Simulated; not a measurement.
## Nudged elastic band run: BClH4O

Input file:

```yaml
crystal:
  periodic: [false, false, false]
  atoms:
    - { symbol: B, position_ang: [0.023688, -0.008653, 0.126868] }
    - { symbol: H, position_ang: [0.148359, 0.639827, 1.135937] }
    - { symbol: H, position_ang: [0.92057, -0.032529, -0.678545] }
    - { symbol: Cl, position_ang: [-1.655621, 0.16131, -0.651579] }
    - { symbol: O, position_ang: [0.016556, -1.589481, 0.710358] }
    - { symbol: H, position_ang: [-0.226187, -2.149423, -0.064027] }
    - { symbol: H, position_ang: [-0.765266, -1.642951, 1.30849] }
basis:
  gaussian: { orbitals: "6-31G*" }
hamiltonian:
  xc: pbe
neb:
  order_check: false
  images: 7
  f_tol: 0.03
  max_iterations: 60
  final_atoms:
    - { symbol: B, position_ang: [-0.20643852, -0.22961505, -1.02224438] }
    - { symbol: H, position_ang: [0.39436192, -1.06880087, 3.42454879] }
    - { symbol: H, position_ang: [0.68722875, 0.55111662, -1.17834839] }
    - { symbol: Cl, position_ang: [-1.39724381, -0.47289905, -2.32728692] }
    - { symbol: O, position_ang: [-0.29139099, -0.91206479, 0.14448613] }
    - { symbol: H, position_ang: [-1.05922641, -1.52154639, 0.16401823] }
    - { symbol: H, position_ang: [0.33480805, -0.96809048, 2.68232854] }
  initial_path:
    images:
      - { positions_ang: [[0.023688, -0.008653, 0.126868], [0.148359, 0.639827, 1.135937], [0.92057, -0.032529, -0.678545], [-1.655621, 0.16131, -0.651579], [0.016556, -1.589481, 0.710358], [-0.226187, -2.149423, -0.064027], [-0.765266, -1.642951, 1.30849]] }
      - { positions_ang: [[0.00934963, -0.00389038, 0.09523422], [0.10152169, 0.482647, 1.23703363], [0.93980107, -0.00848235, -0.65669121], [-1.65148208, 0.10255459, -0.72248049], [-0.03025946, -1.59372569, 0.66772032], [-0.30520987, -2.1569953, -0.09904973], [-0.60162199, -1.44400787, 1.36573526]] }
      - { positions_ang: [[-0.00498873, 0.00087225, 0.06360045], [0.05468438, 0.325467, 1.33813026], [0.95903214, 0.0155643, -0.63483743], [-1.64734315, 0.04379917, -0.79338197], [-0.07707492, -1.59797038, 0.62508263], [-0.38423274, -2.1645676, -0.13407246], [-0.43797798, -1.24506475, 1.42298051]] }
      - { positions_ang: [[-0.0193271, 0.00563487, 0.03196667], [0.00784707, 0.16828701, 1.4392269], [0.97826321, 0.03961095, -0.61298364], [-1.64320423, -0.01495624, -0.86428346], [-0.12389038, -1.60221507, 0.58244495], [-0.46325561, -2.1721399, -0.16909519], [-0.27433397, -1.04612162, 1.48022577]] }
      - { positions_ang: [[-0.03366546, 0.0103975, 0.0003329], [-0.03899024, 0.01110701, 1.54032353], [0.99749429, 0.06365761, -0.59112985], [-1.6390653, -0.07371166, -0.93518495], [-0.17070584, -1.60645976, 0.53980726], [-0.54227848, -2.1797122, -0.20411792], [-0.11068996, -0.8471785, 1.53747103]] }
      - { positions_ang: [[-0.07685873, -0.04960564, -0.25531142], [0.0693478, -0.25886996, 2.01137984], [0.9199279, 0.18552236, -0.73793449], [-1.57860993, -0.1735085, -1.28321044], [-0.20087713, -1.43286102, 0.44097698], [-0.67151546, -2.01517074, -0.11208388], [0.00068454, -0.87740649, 1.82368541]] }
      - { positions_ang: [[-0.12005199, -0.10960877, -0.51095574], [0.17768584, -0.52884693, 2.48243616], [0.84236152, 0.30738711, -0.88473912], [-1.51815456, -0.27330535, -1.63123593], [-0.23104841, -1.25926228, 0.34214669], [-0.80075244, -1.85062929, -0.02004984], [0.11205904, -0.90763449, 2.10989978]] }
      - { positions_ang: [[-0.16324526, -0.16961191, -0.76660006], [0.28602388, -0.7988239, 2.95349247], [0.76479513, 0.42925187, -1.03154376], [-1.45769918, -0.3731022, -1.97926142], [-0.2612197, -1.08566353, 0.24331641], [-0.92998942, -1.68608784, 0.0719842], [0.22343355, -0.93786248, 2.39611416]] }
      - { positions_ang: [[-0.20643852, -0.22961505, -1.02224438], [0.39436192, -1.06880087, 3.42454879], [0.68722875, 0.55111662, -1.17834839], [-1.39724381, -0.47289905, -2.32728692], [-0.29139099, -0.91206479, 0.14448613], [-1.05922641, -1.52154639, 0.16401823], [0.33480805, -0.96809048, 2.68232854]] }
```

Command:

```bash
$ dft run input.yaml --threads 1 --pin off --max-ram 2048MiB --backend cpu --events-out ev --progress --plain --runs-dir out
```

Output, in part (warnings, iteration lines, the closing report on the highest movable image, with atoms numbered from 0):

```
NEB end point (image 0): max|allowed force component| = 1.840e-2 eV/Å (the criterion of neb.relax_end_points is 1.000e-2)
NEB end point (image 8): max|allowed force component| = 9.777e-3 eV/Å (the criterion of neb.relax_end_points is 1.000e-2)
NEB iter   1: max|band force component| = 1.199e1 eV/Å  barrier→ = 3.0315 eV  barrier← = 3.8343 eV  Δτ_max = 0.1943 Å  (220 SCF iters)
NEB iter   2: max|band force component| = 4.718e0 eV/Å  barrier→ = 2.2509 eV  barrier← = 3.0537 eV  Δτ_max = 0.1965 Å  (215 SCF iters)
NEB iter   3: max|band force component| = 2.116e0 eV/Å  barrier→ = 1.3609 eV  barrier← = 2.1638 eV  Δτ_max = 0.1990 Å  (205 SCF iters)
NEB iter   4: max|band force component| = 4.934e0 eV/Å  barrier→ = 1.8027 eV  barrier← = 2.6055 eV  Δτ_max = 0.1032 Å  (205 SCF iters)
NEB iter   5: max|band force component| = 2.268e0 eV/Å  barrier→ = 1.6962 eV  barrier← = 2.4990 eV  Δτ_max = 0.2000 Å  (192 SCF iters)
NEB iter   6: max|band force component| = 2.665e0 eV/Å  barrier→ = 1.3703 eV  barrier← = 2.1731 eV  Δτ_max = 0.1020 Å  (203 SCF iters)
NEB iter   7: max|band force component| = 2.034e0 eV/Å  barrier→ = 0.7916 eV  barrier← = 1.5944 eV  Δτ_max = 0.0999 Å  (192 SCF iters)
NEB iter   8: max|band force component| = 1.915e0 eV/Å  barrier→ = 0.5947 eV  barrier← = 1.3975 eV  Δτ_max = 0.1958 Å  (189 SCF iters)
NEB iter   9: max|band force component| = 1.400e0 eV/Å  barrier→ = 0.6206 eV  barrier← = 1.4234 eV  Δτ_max = 0.2000 Å  (188 SCF iters)
NEB iter  10: max|band force component| = 3.300e0 eV/Å  barrier→ = 0.4928 eV  barrier← = 1.2956 eV  Δτ_max = 0.1022 Å  (192 SCF iters)
NEB iter  11: max|band force component| = 8.600e-1 eV/Å  barrier→ = 0.4536 eV  barrier← = 1.2565 eV  Δτ_max = 0.0796 Å  (187 SCF iters)
NEB iter  12: max|band force component| = 5.711e-1 eV/Å  barrier→ = 0.4332 eV  barrier← = 1.2360 eV  Δτ_max = 0.0614 Å  (187 SCF iters)
NEB iter  13: max|band force component| = 1.073e0 eV/Å  barrier→ = 0.4372 eV  barrier← = 1.2400 eV  CI = image 2  Δτ_max = 0.1997 Å  (189 SCF iters)
NEB iter  14: max|band force component| = 1.438e0 eV/Å  barrier→ = 0.6986 eV  barrier← = 1.5014 eV  CI = image 2  Δτ_max = 0.2000 Å  (186 SCF iters)
NEB iter  15: max|band force component| = 7.200e-1 eV/Å  barrier→ = 0.9884 eV  barrier← = 1.7912 eV  CI = image 2  Δτ_max = 0.0856 Å  (190 SCF iters)
NEB iter  16: max|band force component| = 9.432e-1 eV/Å  barrier→ = 1.0802 eV  barrier← = 1.8831 eV  CI = image 2  Δτ_max = 0.0446 Å  (187 SCF iters)
NEB iter  17: max|band force component| = 7.902e-1 eV/Å  barrier→ = 1.0485 eV  barrier← = 1.8513 eV  CI = image 2  Δτ_max = 0.0892 Å  (190 SCF iters)
NEB iter  18: max|band force component| = 3.312e-1 eV/Å  barrier→ = 1.0177 eV  barrier← = 1.8205 eV  CI = image 2  Δτ_max = 0.1003 Å  (187 SCF iters)
NEB iter  19: max|band force component| = 3.753e-1 eV/Å  barrier→ = 1.0168 eV  barrier← = 1.8196 eV  CI = image 2  Δτ_max = 0.0507 Å  (185 SCF iters)
NEB iter  20: max|band force component| = 4.148e-1 eV/Å  barrier→ = 1.0152 eV  barrier← = 1.8180 eV  CI = image 2  Δτ_max = 0.0253 Å  (176 SCF iters)
NEB iter  21: max|band force component| = 1.974e-1 eV/Å  barrier→ = 1.0150 eV  barrier← = 1.8178 eV  CI = image 2  Δτ_max = 0.0506 Å  (176 SCF iters)
NEB iter  22: max|band force component| = 1.702e-1 eV/Å  barrier→ = 1.0149 eV  barrier← = 1.8178 eV  CI = image 2  Δτ_max = 0.0282 Å  (162 SCF iters)
NEB iter  23: max|band force component| = 3.615e-2 eV/Å  barrier→ = 1.0149 eV  barrier← = 1.8177 eV  CI = image 2  Δτ_max = 0.0145 Å  (149 SCF iters)
NEB iter  24: max|band force component| = 1.457e-2 eV/Å  barrier→ = 1.0149 eV  barrier← = 1.8177 eV  CI = image 2  Δτ_max = 0.0000 Å  (329 SCF iters)
Total energy: -15301.64359774 eV, -562.3250303905 hartree
Atom 0 at    -0.022855    -0.266123     0.007507 Å, force    -0.001324     0.000355     0.001785 eV/Å
Atom 1 at    -0.179770     0.155904     1.283026 Å, force    -0.000103    -0.000630    -0.001232 eV/Å
Atom 2 at     1.016602     0.190613    -0.376716 Å, force     0.000139    -0.000166     0.000312 eV/Å
Atom 3 at    -1.535662     0.157401    -0.893235 Å, force    -0.000072     0.000199    -0.000438 eV/Å
Atom 4 at     0.090688    -1.791111     0.369874 Å, force     0.002109    -0.000331     0.000499 eV/Å
Atom 5 at    -0.797021    -2.188348     0.222497 Å, force    -0.001375     0.000740     0.000259 eV/Å
Atom 6 at    -0.109882    -0.880236     1.274549 Å, force     0.000626    -0.000167    -0.001185 eV/Å
Dipole moment:    -0.086602    -0.280714     0.373695 e Å
```

The run converged. Neighbouring images differ by up to 1.4 eV, so the band resolves the path poorly. A vibrational analysis at the climbing image gives one clearly imaginary mode, 1259i cm⁻¹: a first-order saddle point. The orbitals stay closed-shell, which can raise the energy where a bond breaks towards radicals; this wasn't checked here.

Final band (atoms are numbered from 1 in the order of the input):

| image | path coordinate (Å) | energy (eV) | B1–H2 (Å) | O5–H7 (Å) | H2–H7 (Å) |
| --- | --- | --- | --- | --- | --- |
| 0 | 0.00 | 0.00 | 1.21 | 0.99 | 2.46 |
| 1 | 0.94 | 0.06 | 1.21 | 0.98 | 2.11 |
| 2 | 1.87 | 1.01 | 1.35 | 1.30 | 1.04 |
| 3 | 2.71 | -0.38 | 2.12 | 2.07 | 0.76 |
| 4 | 3.54 | -0.75 | 2.88 | 2.68 | 0.75 |
| 5 | 4.38 | -0.79 | 3.61 | 2.80 | 0.75 |
| 6 | 5.21 | -0.80 | 4.06 | 2.69 | 0.75 |
| 7 | 6.05 | -0.80 | 4.38 | 2.63 | 0.75 |
| 8 | 6.89 | -0.80 | 4.56 | 2.61 | 0.75 |

The run took 3.5 min on 1 thread of Arm Neoverse V1, with other jobs on the host, peak memory 0.1 GiB.
